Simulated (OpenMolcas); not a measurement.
**A workflow on doublet [SiH3]2+**

Aim: a single-point energy (UHF/6-31G), then the energy (CASSCF(3,3)/6-31G), then the energy (CASPT2(3,3)/6-31G), then a single-point energy (NEVPT2(3,3)/6-31G), then a single-point energy (MRCI(3,3)/6-31G) of doublet [SiH3]2+. 

The results are computed with OpenMolcas 26.06.

### Step 1. Starting point

[SiH3]2+: 4 atoms, total charge +2, spin state doublet. SMILES of the parent species: `[SiH3+]`. The coordinates come from a PBE0-D4/def2-TZVP relaxation. That shape belongs to the parent species and isn't relaxed for this state.

Bond lengths: Si1–H2 1.472 Å, Si1–H3 1.472 Å, Si1–H4 1.472 Å. Angles: H2–Si1–H3 120.0°, H2–Si1–H4 120.0°, H3–Si1–H4 120.0°.

### Step 2. The energy at UHF/6-31G (run 1)

Contents of coord.xyz:

```xyz
4

Si     0.000000     0.000000     0.000000
H      0.686900     0.675400     1.113000
H     -0.118400    -1.467200    -0.009900
H     -0.568500     0.791700    -1.103100
```

Contents of step1.inp:

```
* H3Si Hartree-Fock
&GATEWAY
BASLIB=$CurrDir
COORD=coord.xyz
BASIS=6-31G
GROUP=NoSym
&SEWARD
&SCF
UHF
CHARGE=2
SPIN=2
SCRAMBLE=0.25
PRORBITALS=1 1
```

The basis set 6-31G is read from a file made from the Basis Set Exchange's data (not shown).

On the command line:

```console
$ export MOLCAS_MEM=1860
$ pymolcas step1.inp > step1.log
```

Output (excerpt; [...] marks lines left out):

```text
--- Start Module: gateway ---
[...]
--- Stop Module: gateway /rc=_RC_ALL_IS_WELL_ ---
--- Start Module: seward ---
[...]
      Basis functions           19
--- Stop Module: seward /rc=_RC_ALL_IS_WELL_ ---
--- Start Module: scf ---
[...]
       Convergence after  26 Iterations
[...]
::    Total SCF energy                               -289.5463598093
[...]
      Total spin, S                                     0.5285191077
[...]
      Total electronic charge=   15.000000
      Total            charge=    2.000000
[...]
      Dipole Moment (debye):
      Origin of the operator (angstrom)=   -0.0000   -0.0000   -0.0000
                   X=  4.2460E-01               Y= -5.9387E-01               Z=  8.2422E-01           Total=  1.1010E+00
      Center of Charge (angstrom)
[...]
--- Stop Module: scf /rc=_RC_ALL_IS_WELL_ ---
[...]
```

It took 2 s on 1 thread of Arm Neoverse V1, shared host; peak memory 0.37 GiB.

### Step 3. A single-point energy at CASSCF(3,3)/6-31G (run 2)

coord.xyz is that of step 2.

Contents of step2.input:

```
* H3Si CASSCF

&GATEWAY
 BASLIB=$CurrDir
 COORD=coord.xyz
 BASIS=6-31G
 GROUP=NoSym

&SEWARD

&RASSCF
 FILEORB=$CurrDir/step1.UnaOrb
 SPIN=2
 NACTEL=3 0 0
 INACTIVE=6
 RAS2=3
 ORBLISTING=Nothing
```

The basis set 6-31G is read from a file made from the Basis Set Exchange's data (not shown).

On the command line:

```console
$ export MOLCAS_MEM=1860
$ pymolcas step2.input > step2.log
```

Output (excerpt; [...] marks lines left out):

```text
--- Start Module: gateway ---
[...]
--- Stop Module: gateway /rc=_RC_ALL_IS_WELL_ ---
--- Start Module: seward ---
[...]
      Basis functions           19
--- Stop Module: seward /rc=_RC_ALL_IS_WELL_ ---
--- Start Module: rasscf ---
[...]
      Number of active orbitals                  3
[...]
      Spin quantum number                      0.5
[...]
      Active orbitals                            3
[...]
      Number of CSFs                             8
[...]
      Number of root(s) required                 1
[...]
      Convergence after  9 iterations
[...]
      printout of CI-coefficients larger than  0.05 for root  1
      energy=    -289.563139
      conf/sym  111     Coeff  Weight
             1  2u0  -0.98172 0.96378
             4  udu   0.14852 0.02206
             6  uud   0.08575 0.00735
             8  0u2  -0.08252 0.00681
      Natural orbitals and occupation numbers for root  1
      sym 1:   1.956972   1.000000   0.043028
      ************************************************************************************************************************
      *                                                    Final results                                                     *
[...]
::    RASSCF root number  1 Total energy:   -289.56313895
[...]
      Total electronic charge=   15.000000
      Total            charge=    2.000000
[...]
      Dipole Moment (debye):
      Origin of the operator (angstrom)=   -0.0000   -0.0000   -0.0000
                   X=  3.8477E-01               Y= -5.3748E-01               Z=  7.4682E-01           Total=  9.9733E-01
      Center of Charge (angstrom)
[...]
--- Stop Module: rasscf /rc=_RC_ALL_IS_WELL_ ---
[...]
```

Run time: 1.8 s. Hardware: 1 thread of Arm Neoverse V1, shared host; peak memory 0.37 GiB.

### Step 4. A single-point energy at CASPT2(3,3)/6-31G (run 3)

coord.xyz is that of step 3.

Contents of step3.inp:

```
* H3Si CASPT2
&GATEWAY
BasLib=$CurrDir
Coord=coord.xyz
Basis=6-31G
Group=NoSym
&SEWARD
&RASSCF
FileOrb=$CurrDir/step2.RasOrb
Spin=2
Nactel=3 0 0
Inactive=6
Ras2=3
OrbListing=Nothing
&CASPT2
Imaginary=0.1
Frozen=5
```

The basis set 6-31G is read from a file made from the Basis Set Exchange's data (not shown).

On the command line:

```console
$ export MOLCAS_MEM=1860
$ pymolcas step3.inp > step3.log
```

Output (excerpt; [...] marks lines left out):

```text
--- Start Module: gateway ---
[...]
--- Stop Module: gateway /rc=_RC_ALL_IS_WELL_ ---
[...]
      Basis functions           19
[...]
--- Start Module: rasscf ---
[...]
      Number of active orbitals                  3
[...]
      Spin quantum number                      0.5
[...]
      Active orbitals                            3
[...]
      Number of CSFs                             8
[...]
      Number of root(s) required                 1
[...]
      Convergence after  4 iterations
[...]
      printout of CI-coefficients larger than  0.05 for root  1
      energy=    -289.563139
      conf/sym  111     Coeff  Weight
             1  2u0  -0.98172 0.96378
             4  udu   0.14852 0.02206
             6  uud   0.08575 0.00735
             8  0u2  -0.08252 0.00681
      Natural orbitals and occupation numbers for root  1
      sym 1:   1.956972   1.000000   0.043028
      ************************************************************************************************************************
      *                                                    Final results                                                     *
[...]
::    RASSCF root number  1 Total energy:   -289.56313895
[...]
      Total electronic charge=   15.000000
      Total            charge=    2.000000
[...]
      Dipole Moment (debye):
      Origin of the operator (angstrom)=   -0.0000   -0.0000   -0.0000
                   X=  3.8480E-01               Y= -5.3740E-01               Z=  7.4685E-01           Total=  9.9732E-01
      Center of Charge (angstrom)
[...]
--- Stop Module: rasscf /rc=_RC_ALL_IS_WELL_ ---
--- Start Module: caspt2 ---
[...]
 ###    WARNING: User changed nr of frozen orbitals.                         ###
 ###############################################################################
[...]
      E2 (Variational):          -0.0262109544
      Total energy:            -289.5893499003
[...]
      Reference weight:           0.98631
[...]
::    CASPT2 Root  1     Total energy:   -289.58934990
[...]
--- Stop Module: caspt2 /rc=_RC_ALL_IS_WELL_ ---
[...]
```

It took 1.8 s on 1 thread of Arm Neoverse V1, shared host; peak memory 0.37 GiB.

### Step 5. The energy at NEVPT2(3,3)/6-31G (run 4)

coord.xyz is that of step 4.

Contents of step4.input:

```
* H3Si NEVPT2
&GATEWAY
BasLib=$CurrDir
Coord=coord.xyz
Basis=6-31G
Group=NoSym
&SEWARD
&RASSCF
FileOrb=$CurrDir/step2.RasOrb
Spin=2
Nactel=3 0 0
Inactive=6
Ras2=3
OrbListing=Nothing
&CASPT2
SC-NEVPT2
Frozen=5
```

The basis set 6-31G is read from a file made from the Basis Set Exchange's data (not shown).

On the command line:

```console
$ export MOLCAS_MEM=1860
$ pymolcas step4.input > step4.log
```

Output (excerpt; [...] marks lines left out):

```text
--- Start Module: gateway ---
[...]
--- Stop Module: gateway /rc=_RC_ALL_IS_WELL_ ---
[...]
      Basis functions           19
[...]
--- Start Module: rasscf ---
[...]
      Number of active orbitals                  3
[...]
      Spin quantum number                      0.5
[...]
      Active orbitals                            3
[...]
      Number of CSFs                             8
[...]
      Number of root(s) required                 1
[...]
      Convergence after  4 iterations
[...]
      printout of CI-coefficients larger than  0.05 for root  1
      energy=    -289.563139
      conf/sym  111     Coeff  Weight
             1  2u0  -0.98172 0.96378
             4  udu   0.14852 0.02206
             6  uud   0.08575 0.00735
             8  0u2  -0.08252 0.00681
      Natural orbitals and occupation numbers for root  1
      sym 1:   1.956972   1.000000   0.043028
      ************************************************************************************************************************
      *                                                    Final results                                                     *
[...]
::    RASSCF root number  1 Total energy:   -289.56313895
[...]
      Total electronic charge=   15.000000
      Total            charge=    2.000000
[...]
      Dipole Moment (debye):
      Origin of the operator (angstrom)=   -0.0000   -0.0000   -0.0000
                   X=  3.8480E-01               Y= -5.3740E-01               Z=  7.4685E-01           Total=  9.9732E-01
      Center of Charge (angstrom)
[...]
--- Stop Module: rasscf /rc=_RC_ALL_IS_WELL_ ---
--- Start Module: caspt2 ---
[...]
 ###    WARNING: User changed nr of frozen orbitals.                         ###
 ###############################################################################
[...]
      E2 (Variational):          -0.0261140517
[...]
      E2 (Variational):          -0.0259225066
      Total energy:            -289.5890614525
[...]
      Reference weight:           0.98638
[...]
::    SC-NEVPT2 Root  1     Total energy:   -289.58906145
[...]
--- Stop Module: caspt2 /rc=_RC_ALL_IS_WELL_ ---
[...]
```

It took 1.8 s on 1 thread of Arm Neoverse V1, shared host; peak memory 0.37 GiB.

### Step 6. A single-point energy at MRCI(3,3)/6-31G (run 5)

coord.xyz is that of step 5.

Contents of step5.inp:

```
* H3Si MRCI
&GATEWAY
BasLib=$CurrDir
Coord=coord.xyz
Basis=6-31G
Group=NoSym
&SEWARD
&RASSCF
FileOrb=$CurrDir/step2.RasOrb
Spin=2
Nactel=3 0 0
Inactive=6
Ras2=3
OrbListing=Nothing
&MOTRA
LumOrb
Frozen=5
&GUGA
Electrons=5
Spin=2
Inactive=1
Active=3
CIAll=1
&MRCI
SDCI
```

The basis set 6-31G is read from a file made from the Basis Set Exchange's data (not shown).

On the command line:

```console
$ export MOLCAS_MEM=1860
$ pymolcas step5.inp > step5.log
```

Output (excerpt; [...] marks lines left out):

```text
--- Start Module: gateway ---
[...]
--- Stop Module: gateway /rc=_RC_ALL_IS_WELL_ ---
[...]
      Basis functions           19
[...]
      Number of active orbitals                  3
[...]
      Spin quantum number                      0.5
[...]
      Active orbitals                            3
[...]
      Number of CSFs                             8
[...]
      Number of root(s) required                 1
[...]
      Convergence after  4 iterations
[...]
      printout of CI-coefficients larger than  0.05 for root  1
      energy=    -289.563139
      conf/sym  111     Coeff  Weight
             1  2u0  -0.98172 0.96378
             4  udu   0.14852 0.02206
             6  uud   0.08575 0.00735
             8  0u2  -0.08252 0.00681
      Natural orbitals and occupation numbers for root  1
      sym 1:   1.956972   1.000000   0.043028
      ************************************************************************************************************************
      *                                                    Final results                                                     *
[...]
::    RASSCF root number  1 Total energy:   -289.56313895
[...]
      Dipole Moment (debye):
      Origin of the operator (angstrom)=   -0.0000   -0.0000   -0.0000
                   X=  3.8480E-01               Y= -5.3740E-01               Z=  7.4685E-01           Total=  9.9732E-01
      Center of Charge (angstrom)
[...]
      *** WARNING: Default frozen orbitals is overwritten by user input.
      *** Default values:   2
[...]
--- Start Module: guga ---
[...]
--- Stop Module: guga /rc=_RC_ALL_IS_WELL_ ---
--- Start Module: mrci ---
[...]
       (But an ACPF correction will be computed)
       USE THE DEFAULT ACPF G-VALUE GFAC=  0.40000000000000002
[...]
                      CI ENERGY:  -289.60092907
[...]
                ACPF CORRECTION:    -0.00074284
[...]
      Total electronic charge=   15.000000
      Total            charge=    2.000000
[...]
     ACPF CORRECTION:     -0.00074284
[...]
  CI State   1     Total energy:   -289.60092907     QDav:     -0.00125450     QACPF:     -0.00074284
[...]
--- Stop Module: mrci /rc=_RC_ALL_IS_WELL_ ---
[...]
```

It took 1.8 s on 1 thread of Arm Neoverse V1, shared host; peak memory 0.37 GiB.

### Step 7. Summary of results

```
                                            quantity          value
                      run 1, UHF/6-31G: total energy  -289.54636 Eh
run 1, UHF/6-31G: HOMO energy (highest over α and β)      -28.41 eV
 run 1, UHF/6-31G: LUMO energy (lowest over α and β)      -19.34 eV
                              run 1, UHF/6-31G: ⟨S²⟩          0.808
              run 2, CASSCF(3,3)/6-31G: total energy  -289.56314 Eh
              run 3, CASPT2(3,3)/6-31G: total energy  -289.58935 Eh
              run 4, NEVPT2(3,3)/6-31G: total energy  -289.58906 Eh
                run 5, MRCI(3,3)/6-31G: total energy  -289.60093 Eh
```

What this shows: Mulliken charges (run 3, CASPT2(3,3)/6-31G) of the CASSCF density run from +0.13 on H4 to +1.37 on Si1; they depend strongly on the basis. Mulliken charges (run 4, NEVPT2(3,3)/6-31G) of the CASSCF density run from +0.13 on H4 to +1.37 on Si1.
